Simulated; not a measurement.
C2H3Al: structure from calculated spectroscopic constants

These gas-phase data were calculated for one isomer of C2H3Al at r2SCAN-D4/def2-TZVP (harmonic, unscaled wavenumbers; equilibrium rotational constants with average atomic masses):

```
rotational constants            : 131, 4.783, 4.615 GHz
all wavenumbers above 1500 cm⁻¹ : 3446, 2096, 1952, 1946
```

Candidates:

(1) `C=[CH][Al]`, a singlet
(2) `[CH]1=[CH][AlH]1`, a singlet
(3) `C#[C][AlH2]`, a singlet

Problem. Which structure fits?

Solution. Candidate (3). The band at 3446 cm⁻¹ lies where the ≡C–H stretch is expected; (1), (2) have no mode between 3300 and 3560 cm⁻¹.

The same quantities for all candidates:

|  | rotational constants (GHz) | wavenumbers above 1500 cm⁻¹ | E above the lowest, r2SCAN-D4/def2-TZVP (kcal/mol) |
| --- | --- | --- | --- |
| (1) | 39.43, 6.757, 5.768 | 3137, 3104, 2973, 1596 | 0.0 |
| (2) | 33.84, 10.14, 7.804 | 3111, 3090, 1982 | 12.6 |
| (3) | 131, 4.783, 4.615 | 3446, 2096, 1952, 1946 | 6.3 |

Programs: an electronic-structure code.

Cost: 6 timed runs behind this (inputs of 6 atoms) took 12 to 89 s of wall time each (median 35 s), on 2 threads of Intel Xeon at 2.5 GHz (Skylake/Cascade Lake). The hosts were shared, and the program was a development build.
